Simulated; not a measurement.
Born–Oppenheimer molecular dynamics of AlH$_{6}$NO (9 atoms, charge 0, multiplicity 1). It starts at the highest image of a converged band. Of that band: The profile has 2 maxima (images 2, 4) with wells between them (image 3): this band takes more than one step, which may be the mechanism or a detour left from its start path. A vibrational analysis at the climbing image gives one clearly imaginary mode, 1078i cm⁻¹: a first-order saddle point.

These are results of RKS BLYP-D4/def2-SVP, not measurements.

- ensemble: NVE (velocity Verlet)
- time step: 0.5 fs
- steps asked: 200
- starting velocities drawn for: 100 K
- seed: 6708

First frame:

```xyz
9
Properties=species:S:1:pos:R:3
Al 0.010 0.383 -0.100
H -0.163 -0.418 1.508
N 1.619 0.141 -0.856
H 2.523 0.065 -0.382
H 1.730 -0.150 -1.831
H -1.302 0.302 -0.979
O -0.001 1.761 1.227
H 0.828 2.235 1.444
H -0.057 0.650 1.737
```

(1) What does the run give?

(2) What happens to the structure?

(3) How do temperature and energy run in time?

Results:

(1) All steps were run.

| Item | Value |
| --- | --- |
| steps done | 200 |
| time covered | 100 fs |
| mean temperature over the second half | 249 K |
| spread of the potential energy over the second half | 6.2 meV per atom |
| mean potential energy of the second half above the start | -14.9 meV per atom |

The conserved energy stayed within 0.035 meV per atom of its start (net change -0.0023 meV per atom), so the integration is sound. The kinetic energy rose, since the run started high on the potential surface and went downhill. A run of 0.1 ps of so small a system gives no equilibrium averages. The orbitals stay closed-shell, which can raise the energy where a bond breaks towards radicals; this wasn't checked here.

(2) Between its relaxed ends the band would form H2–H9 and break Al1–H2, O7–H9. These pairs go: H2–H9 1.10 → 3.28 Å, Al1–H2 1.80 → 1.57 Å, O7–H9 1.22 → 0.97 Å. In the last frame they stand as before the step (other bonds may differ from the relaxed reactants and products). Also parted: Al1–H9 1.86 → 2.52 Å. It ends as one piece, AlH6NO. Pairs count as bonded within 1.25 times the sum of covalent radii (0.12 Å more for H–H). This is one draw of velocities; another would differ in detail.

(3) 
```
time (fs)  T (K)  potential energy less start (eV)  conserved less start (meV/atom)
      0.0    100                             0.000                             0.00
      8.0     69                             0.028                             0.02
     16.0    151                            -0.046                             0.00
     24.0    319                            -0.198                             0.01
     32.0    442                            -0.309                             0.02
     40.0    458                            -0.324                             0.00
     48.0    420                            -0.290                            -0.03
     56.0    341                            -0.218                             0.00
     64.0    229                            -0.117                             0.03
     72.0    175                            -0.068                             0.00
     80.0    267                            -0.151                            -0.01
     88.0    258                            -0.143                             0.00
     96.0    169                            -0.062                             0.01
```

Time of the run: 10 min on 1 thread of Arm Neoverse N1, on a shared host, peak memory 0.13 GiB.
